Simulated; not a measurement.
## C5H7, SMILES [CH2]/C=C/C=C: vertical energies of changing the electron count, step by step

Program: the Python package of the program (0.2.0).

Interactive session:
```pycon
>>> import dft as az
>>> from ase import Atoms
>>> def total_energy(molecule, charge=0, unpaired=0):
...     calc = (
...         molecule.calculation()
...         .basis(gaussian="def2-TZVP")
...         .functional("B3LYP")
...     )
...     if charge:
...         calc = calc.charge(charge)
...     if unpaired:
...         calc = calc.spin("collinear", total=unpaired)
...     return calc.run().report["free_energy_ev"]
...
>>> atoms = Atoms(["C", "C", "C", "C", "C", "H", "H", "H", "H", "H", "H", "H"], positions=[
...     (2.0625, 0.1324, -1.4988),
...     (0.6503, -0.1982, -1.146),
...     (0.1604, 0.0748, 0.0643),
...     (-1.2322, -0.2524, 0.4092),
...     (-1.7243, 0.0182, 1.6146),
...     (2.2341, 1.2265, -1.4167),
...     (2.7639, -0.4129, -0.8325),
...     (0.029, -0.6674, -1.8991),
...     (0.7972, 0.5449, 0.8061),
...     (-1.875, -0.7222, -0.3263),
...     (-2.7514, -0.2307, 1.8478),
...     (-1.1146, 0.487, 2.3774),
... ])
>>> system = az.Crystal.molecule_from_ase(atoms)
>>> parent = total_energy(system, 0, 1)
>>> cation = total_energy(system, 1, 0)
>>> print(f"E(N)   = {parent:.5f} eV")
E(N)   = -5298.09062 eV
>>> print(f"E(N-1) = {cation:.5f} eV  (0 unpaired)")
E(N-1) = -5288.83909 eV  (0 unpaired)
>>> print(f"vertical ionisation energy {cation - parent:.3f} eV")
vertical ionisation energy 9.252 eV
>>> other = total_energy(system, 1, 2)
>>> print(f"to the state with 2 unpaired electrons: {other - parent:.3f} eV")
to the state with 2 unpaired electrons: 8.529 eV
```

Total energies depend on the basis set; only differences at equal settings carry meaning. The geometry is a force-field or estimated start, not a minimum of this method, and the basis set is short of its limit. All parts are taken at fixed geometry, without zero-point energy. At an unrelaxed start these energies can be a whole eV from those at the minimum, and a small affinity can change sign. The run takes the species as open-shell (spin multiplicity 2), which needn't be its ground state. b3lyp holds the VWN-RPA fit, as in Gaussian; the form of ORCA and Turbomole is b3lyp5. Only the spin states typed were run; another state of an ion can lie lower, by up to an eV or two. Wall time of the script: 49 s on 1 thread of Arm Neoverse V1 (shared host), peak memory 0.55 GiB.
